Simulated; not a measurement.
Input file:

```yaml
crystal:
  periodic: [false, false, false]
  atoms:
    - {symbol: B, position_ang: [0.019891, -0.078774, -0.001179]}
    - {symbol: H, position_ang: [-0.144983, 0.438672, -1.066594]}
    - {symbol: H, position_ang: [-0.068363, 0.406249, 1.079242]}
basis:
  gaussian: {orbitals: pcseg-2}
magnetization: {spin_polarized: false, initial_magnetization: 1}
correlation: {method: fic_mrcisd_q, electrons: outside_noble_gas, active_space: {window: {electrons: 3, orbitals: 3}, states: [{multiplicity: 2, irrep: E1u, weights: [1]}]}}
accuracy: high
scf: {lower_state_search: full}
```

```sh
$ dft run in.yaml --threads 1 --pin off --events-out ev --progress --plain --max-ram 2393MiB
```

Question: How does this run end?

Answer: Stopped by an error. The input was made wrong on purpose (irrep not in the group), so the run isn't a sound calculation of what was asked.
```
the irreps are read with x along [0.030, 0.008, 1.000], y along [0.245, -0.969, 0.000] and z along [0.969, 0.245, -0.031] of the geometry given
884 factors; integrals over basis functions are off by at most 2.9e-9 eV
mean field evaluation 1: about -700.1749 eV, gradient 8.9e0 eV
mean field evaluation 2: about -700.1739 eV, gradient 8.9e0 eV
mean field evaluation 4: about -700.8928 eV, gradient 3.5e-1 eV
mean field evaluation 8: about -700.8938 eV, gradient 2.1e-4 eV
mean field evaluation 16: about -700.1535 eV, gradient 3.6e0 eV
mean field evaluation 32: about -700.8938 eV, gradient 3.3e-3 eV
mean field evaluation 64: about -700.8938 eV, gradient 2.1e-8 eV
mean field -700.89381588 eV, -25.7573726508 hartree, gradient 1.4e-8 eV, S^2 0.750000; 5 other end points of the search recorded, 0 dependent functions left out
reference -700.89381588 eV, -25.7573726508 hartree; 4, 3 occupied and 54, 55 virtual orbitals, 884 factors
Error: the irrep E1u is not accepted for these orbitals, which take A', A'', or 1 to 2
```

Timing: the run behind this (3 atoms in its input) lasted 0.45 s of wall time on one thread of Arm Neoverse V2. The host was shared, and the program was a development build.
